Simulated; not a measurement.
Species: C2H4O, charge 0, singlet. C2H4O (acetaldehyde, SMILES O=CC).
B3LYP-D3(BJ)/def2-TZVP minimum from the program:
```xyz
7

O      1.2066     0.3680     0.0007
C      0.0070     0.4596     0.0042
H     -0.4779     1.4596     0.0146
C     -0.9399    -0.7043    -0.0044
H     -0.3965    -1.6471    -0.0143
H     -1.5886    -0.6522     0.8750
H     -1.5925    -0.6360    -0.8797
```
Charge 0, spin multiplicity 1.

Total energies in hartree. Open shells are spin-unrestricted; no spin-orbit coupling. Cores are frozen in correlated methods. No relativity. For partners of very few electrons the exact lower level stands in for a higher one.

```csv
species,HF/cc-pVTZ,CCSD(T)/cc-pVTZ,HF/cc-pVQZ,CCSD(T)/cc-pVQZ,CCSD(T)/cc-pVDZ,CCSDT(Q)/cc-pVDZ
"1: C2H4O (acetaldehyde, SMILES CC=O)",-152.97485,-153.58619,-152.98627,-153.63326,-153.42847,-153.43043
2: O (triplet),-74.81176,-74.97396,-74.81729,-74.99357,-74.90995,-74.91013
3: C (triplet),-37.69157,-37.78076,-37.69331,-37.78654,-37.76038,-37.76071
4: H (doublet),-0.49981,-0.49981,-0.49995,-0.49995,-0.49928,-0.49928
```

Work out the enthalpy of formation at 298 K (by atomisation, with harmonic B3LYP-D3(BJ) thermal terms and the atoms' measured values of the G2/97 table; no spin-orbit terms) in kcal/mol: take Hartree-Fock from cc-pVQZ, extrapolate the CCSD(T) correlation energy as X^-3 (X = 3, 4), and add CCSDT(Q) - CCSD(T) in cc-pVDZ. The further terms named in the bracket sum to +1.01609 hartree. 1 hartree = 627.51 kcal/mol.


Species 1: correlation (64·(-0.64699) - 27·(-0.61134))/37 = -0.67300; step -0.00196; E1 = -152.98627 + (-0.67300) + (-0.00196) = -153.66123
Species 2: correlation (64·(-0.17628) - 27·(-0.16220))/37 = -0.18655; step -0.00018; E2 = -74.81729 + (-0.18655) + (-0.00018) = -75.00402
Species 3: correlation (64·(-0.09323) - 27·(-0.08919))/37 = -0.09618; step -0.00033; E3 = -37.69331 + (-0.09618) + (-0.00033) = -37.78982
Species 4: correlation (64·(0.00000) - 27·(0.00000))/37 = 0.00000; step +0.00000; E4 = -0.49995 + (0.00000) + (+0.00000) = -0.49995
+1·E1 -1·E2 -2·E3 -4·E4 +1.01609 = -0.06168 hartree = -38.7 kcal/mol. Measured: -39.5 kcal/mol, -165.4 kJ/mol (Active Thermochemical Tables 1.112 (ions: stationary electron), as tabulated in the package chemicals); atomic spin-orbit terms, which the calculations lack, would raise the computed values. The composite differs from it by +0.8 kcal/mol; core, relativistic and spin-orbit terms are not in it.
